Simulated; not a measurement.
## C3H4ClF, SMILES C=C(F)CCl: vertical energies of changing the electron count, step by step

Program: the DFT code, driven from Python.

Contents of `c3h4clf.xyz`:
```text
9

C    -0.41480    0.71170    1.12440
C     0.39770    0.21380    0.24410
F     1.66940    0.57280    0.35160
C     0.10930   -0.76420   -0.81600
Cl    0.16770   -0.04130   -2.43910
H    -0.11340    1.47790    1.85770
H    -1.49430    0.52280    1.09590
H    -0.95060   -1.12440   -0.70230
H     0.71730   -1.61530   -0.73340
```

Notebook, run cell by cell (the value of a cell's last expression is shown):

**Cell 1**
```python
import dft as az


def single_point(molecule, charge=0, unpaired=0):
    calc = molecule.calculation().basis(gaussian="def2-SVPD").functional("R2SCAN0")
    if charge:
        calc = calc.charge(charge)
    if unpaired:
        calc = calc.spin("collinear", total=unpaired)
    return calc.run(threads=1, pin="off").report["free_energy_ev"]
```

**Cell 2**
```python
c3h4clf = az.Crystal.molecule_from_extxyz("c3h4clf.xyz")
```

**Cell 3**
```python
# total-energy differences at one geometry
parent = single_point(c3h4clf, 0, 0)
cation = single_point(c3h4clf, 1, 1)
print(f"E(N)   = {parent:.5f} eV")
print(f"E(N-1) = {cation:.5f} eV  (1 unpaired)")
print(f"vertical ionisation energy {cation - parent:.3f} eV")
anion = single_point(c3h4clf, -1, 1)
print(f"E(N+1) = {anion:.5f} eV  (1 unpaired)")
print(f"vertical electron affinity {parent - anion:.3f} eV" + ("" if anion < parent else " (unbound in this basis)"))
print(f"fundamental gap IP - EA = {cation + anion - 2 * parent:.3f} eV")
```
Output:
```text
E(N)   = -18402.28580 eV
E(N-1) = -18392.06933 eV  (1 unpaired)
vertical ionisation energy 10.216 eV
E(N+1) = -18401.09455 eV  (1 unpaired)
vertical electron affinity -1.191 eV (unbound in this basis)
fundamental gap IP - EA = 11.408 eV
```

At this unrelaxed geometry removing an electron costs 10.22 eV and an added one is unbound in this basis (by 1.19 eV).

Total energies depend on the basis set; only differences at equal settings carry meaning. The geometry is a force-field or estimated start, not a minimum of this method, and the basis set is short of its limit. All parts are taken at fixed geometry, without zero-point energy. At an unrelaxed start these energies can be a whole eV from those at the minimum, and a small affinity can change sign. A negative electron affinity means that the anion is unbound here; its size hangs on the basis and tends to about zero as the basis grows, and so does its part in any gap built on it. The whole script took 69 s on 1 thread of Arm Neoverse V1 (shared host), peak memory 0.51 GiB.
